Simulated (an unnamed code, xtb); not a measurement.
Stretching the S1–O2 bond in SO (multiplicity 3 held). Energies count from the point at 1.490 Å.


| level | energy at R = 5.960 Å (kcal/mol) | minus FCI/6-31G | cost |
|---|---|---|---|
| GFN2-xTB | 188.14 | 137.14 | - |
| U-HF/6-31G | 5.70 | -45.30 | - |
| U-MP2/6-31G | 72.23 | 21.23 | - |
| U-SCS-MP2/6-31G | 63.31 | 12.31 | - |
| U-CCSD/6-31G | 51.12 | 0.12 | - |
| U-CCSD(T)/6-31G | 50.21 | -0.79 | ×1 |
| CASSCF(12,8)/6-31G | 34.95 | -16.05 | - |
| SC-NEVPT2 on CASSCF(12,8)/6-31G | 53.54 | 2.54 | - |
| FIC-NEVPT4(SD) on CASSCF(12,8)/6-31G | 50.24 | -0.76 | - |
| FIC-MRCISD on CASSCF(12,8)/6-31G | 48.71 | -2.29 | - |
| FIC-MRCISD+Q on CASSCF(12,8)/6-31G | 49.59 | -1.41 | - |
| FCI/6-31G | 51.00 | 0.00 | ×200 |

 Full CI is exact for the correlated electrons in its own basis alone.

The rows run from 5.70 (U-HF/6-31G) to 188.14 kcal/mol (GFN2-xTB).

Unrestricted levels (U-) break spin symmetry where that is lower. Active spaces are followed from rest. Full CI gives the lowest state of the spin. Curves can end on different states.

Correlated levels freeze the cores.

Doubts at one or more of the structures used: a spin-contaminated determinant (U-HF/6-31G, U-MP2/6-31G, U-SCS-MP2/6-31G, U-CCSD/6-31G, U-CCSD(T)/6-31G); other coupled-cluster roots lie near (U-CCSD/6-31G, U-CCSD(T)/6-31G).

Run with the unnamed code; xtb for the GFN methods.  The GFN methods have no spin term and hold the electronic entropy of 300 K.

Costs are rough ratios of core time to U-CCSD(T)/6-31G (about 2.8 s over the structures, on one shared machine); a dash marks a level with no comparable run of its own.
